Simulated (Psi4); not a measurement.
# HF/STO-3G run of BSiH5 (boranylsilane)

Aim: the energy change on altering one bond length of BSiH5 (boranylsilane) at HF/STO-3G, from 2 runs. 

The results are computed with Psi4 1.11.

1 further run of the same task is left out (set aside as unsound or not needed).

## 1. The system as given

The species is BSiH5 (7 atoms), meant as a singlet with charge 0. As SMILES, `B[SiH3]`. The shape is that of a PBE0-D4/def2-TZVP optimisation.

Bond lengths: B1–Si2 2.010 Å, B1–H3 1.196 Å, B1–H4 1.195 Å, Si2–H5 1.492 Å, Si2–H6 1.492 Å, Si2–H7 1.487 Å. Angles: B1–Si2–H5 108.8°, B1–Si2–H6 108.8°, B1–Si2–H7 115.1°, Si2–B1–H3 118.9°, Si2–B1–H4 123.6°, H5–Si2–H6 107.3°, H5–Si2–H7 108.3°, H6–Si2–H7 108.3°, H3–B1–H4 117.5°.

## 2. Energy and gradient at HF/STO-3G

calc.dat reads:

```
memory 2200 MB

molecule {
  0 1
  B     -0.043200    -1.189000     0.204300
  Si     0.089100     0.785300    -0.148500
  H     -1.126000    -1.690600     0.290100
  H      0.906400    -1.902500     0.335400
  H     -0.616000     1.093400    -1.427200
  H     -0.623600     1.516700     0.939600
  H      1.474500     1.318800    -0.239500
  units angstrom
  symmetry c1
}

set basis STO-3G
set puream true
set e_convergence 1e-09
set d_convergence 1e-08
set scf_type pk

e, wfn = gradient("scf", return_wfn=True)
oeprop(wfn, "DIPOLE", "QUADRUPOLE", "LOWDIN_CHARGES")
```

Command:

```bash
psi4 calc.dat calc.out -n 1
```

calc.out:

```text
[...]
  Running in c1 symmetry.
[...]
  Nuclear repulsion =   47.564448936710967
[...]
  Multiplicity = 1
[...]
  Nalpha       = 12
  Nbeta        = 12
[...]
    Number of basis functions: 19
[...]
   @RHF iter   1:  -312.82885329486754   -2.33280e+00   6.68878e-03 DIIS/ADIIS
[...]
   @RHF iter   8:  -312.84248957782768    1.13687e-13   2.47775e-09 DIIS
[...]
    Orbital Energies [Eh]
    ---------------------
    Doubly Occupied:
       1A    -67.954088     2A     -7.392867     3A     -5.938401
       4A     -3.963771     5A     -3.963655     6A     -3.963475
       7A     -0.700710     8A     -0.605922     9A     -0.465909
      10A     -0.412614    11A     -0.401900    12A     -0.352296
[...]
  @RHF Final Energy:  -312.84248957782768
   => Energetics <=
    Nuclear Repulsion Energy =             47.5644489367109671
    One-Electron Energy =                -528.5826608573627254
    Two-Electron Energy =                 168.1757223428241161
    Total Energy =                       -312.8424895778276777
[...]
  -Total Gradient:
     Atom            X                  Y                   Z
    ------   -----------------  -----------------  -----------------
       1        0.000990939057     0.002384648548    -0.000413788832
       2        0.006515688931    -0.017287558534     0.003152968516
       3       -0.020985992946    -0.008260808549     0.001399034646
       4        0.017504226502    -0.013154126865     0.002414702559
       5       -0.017334982638     0.006575241722    -0.029487097077
       6       -0.017491645999     0.016342004372     0.025235505925
       7        0.030801767094     0.013400599304    -0.002301325737
[...]
 Multipole Moments:
 ------------------------------------------------------------------------------------
     Multipole            Electronic (a.u.)      Nuclear  (a.u.)        Total (a.u.)
 ------------------------------------------------------------------------------------
 L = 1.  Multiply by 2.5417464519 to convert [e a0] to [Debye]
 Dipole X            :          0.1502144           -0.1158999            0.0343146
 Dipole Y            :         -0.7538347            0.6794414           -0.0743934
 Dipole Z            :          0.1355279           -0.1220477            0.0134803
 Magnitude           :                                                    0.0830276
 L = 2.  Multiply by 1.3450342976 to convert [e a0^2] to [Debye ang]
 Quadrupole XX       :        -34.3845614           18.2370790          -16.1474824
 Quadrupole XY       :         -5.4432587            5.3746196           -0.0686391
[...]
```

Run time: 2 s. Hardware: 1 thread of AMD EPYC 7R43 (Zen 3), shared host; peak memory 0.18 GiB.

## 3. The distorted shape: a single-point energy at HF/STO-3G

input.json reads:

```json
{
 "schema_name": "qcschema_input",
 "schema_version": 1,
 "molecule": {
  "schema_name": "qcschema_molecule",
  "schema_version": 2,
  "symbols": ["B", "Si", "H", "H", "H", "H", "H"],
  "geometry": [-0.47440629, -2.39813426, 0.41186959, -0.22439553, 1.33275203, -0.25482579, -2.52060174, -3.34602089, 0.57400809, 1.32007763, -3.74645385, 0.65961268, -1.55684142, 1.91497665, -2.67121858, -1.57120334, 2.71489771, 1.80138521, 2.78640117, 2.49217081, -0.45258941],
  "molecular_charge": 0,
  "molecular_multiplicity": 1,
  "fix_symmetry": "c1"
 },
 "driver": "energy",
 "model": {
  "method": "hf",
  "basis": "STO-3G"
 },
 "keywords": {
  "reference": "rhf",
  "puream": true,
  "e_convergence": 1e-09,
  "d_convergence": 1e-08,
  "scf_type": "pk",
  "scf_properties": ["DIPOLE", "LOWDIN_CHARGES", "QUADRUPOLE"]
 }
}
```

Command:

```bash
psi4 --qcschema input.json -n 1 --memory 2200MB
```

stdout:

```text
[...]
  Running in c1 symmetry.
[...]
  Nuclear repulsion =   46.820991848183567
[...]
  Multiplicity = 1
[...]
  Nalpha       = 12
  Nbeta        = 12
[...]
    Number of basis functions: 19
[...]
   @RHF iter   1:  -312.79656449979353   -2.37837e+00   7.00271e-03 ADIIS/DIIS
[...]
   @RHF iter   8:  -312.81183097707776   -6.82121e-13   3.45659e-09 DIIS
[...]
    Orbital Energies [Eh]
    ---------------------
    Doubly Occupied:
       1A    -67.958981     2A     -7.395306     3A     -5.942355
       4A     -3.967732     5A     -3.967609     6A     -3.966751
       7A     -0.694708     8A     -0.600569     9A     -0.463599
      10A     -0.414308    11A     -0.370565    12A     -0.348304
[...]
  @RHF Final Energy:  -312.81183097707776
   => Energetics <=
    Nuclear Repulsion Energy =             46.8209918481835672
    One-Electron Energy =                -527.0840701101913055
    Two-Electron Energy =                 167.4512472849300480
    Total Energy =                       -312.8118309770777046
[...]
 Multipole Moments:
 ------------------------------------------------------------------------------------
     Multipole            Electronic (a.u.)      Nuclear  (a.u.)        Total (a.u.)
 ------------------------------------------------------------------------------------
 L = 1.  Multiply by 2.5417464519 to convert [e a0] to [Debye]
 Dipole X            :         -0.1002636            0.0610799           -0.0391837
 Dipole Y            :         -0.8538585            0.7475936           -0.1062648
 Dipole Z            :          0.1526165           -0.1336723            0.0189442
 Magnitude           :                                                    0.1148323
 L = 2.  Multiply by 1.3450342976 to convert [e a0^2] to [Debye ang]
 Quadrupole XX       :        -36.8336703           20.5086046          -16.3250656
 Quadrupole XY       :         -6.8645848            6.6580248           -0.2065599
[...]
```

The result, in JSON:

```text
{
 "driver": "energy",
 "model": {
  "method": "hf",
  "basis": "STO-3G"
 },
 "success": true,
 "return_result": -312.81183097707776,
 "properties": {
  "calcinfo_nbasis": 19,
  "calcinfo_nmo": 19,
  "calcinfo_nalpha": 12,
  "calcinfo_nbeta": 12,
  "calcinfo_natom": 7,
  "nuclear_repulsion_energy": 46.82099184818357,
  "return_energy": -312.81183097707776,
  "scf_one_electron_energy": -527.0840701101913,
  "scf_two_electron_energy": 167.45124728493005,
  "scf_dipole_moment": [-0.039183681853637964, -0.10626481547903666, 0.01894420583999959],
  "scf_total_energy": -312.81183097707776,
  "scf_iterations": 8
 }
}
```

It took 1.8 s on 1 thread of AMD EPYC 7R43 (Zen 3), shared host; peak memory 0.18 GiB.

## 4. Summary of results

Level: HF/STO-3G.

| quantity | value |
| --- | --- |
| first shape: total energy | -312.84249 Eh |
| first shape: dipole moment | 0.21 D |
| first shape: HOMO energy | -9.59 eV |
| first shape: LUMO energy | 6.27 eV |
| first shape: HOMO–LUMO gap | 15.86 eV |
| first shape: largest force on an atom | 1.791 eV/Å |
| distorted shape: total energy | -312.81183 Eh |
| distorted shape: dipole moment | 0.29 D |
| distorted shape: HOMO energy | -9.48 eV |
| distorted shape: LUMO energy | 6.22 eV |
| distorted shape: HOMO–LUMO gap | 15.70 eV |
| energy change with the Si2–H7 bond stretched from 1.487 to 1.711 Å | 0.834 eV |

With the Si2–H7 bond stretched from 1.487 to 1.711 Å the energy rises by 0.83 eV (19.2 kcal/mol). The first shape isn't relaxed at this level, so the change isn't measured from a minimum. The minimal basis adds a large error of its own. The largest force (first shape) is 1.79 eV/Å: the shape isn't a stationary point for this species at this level.
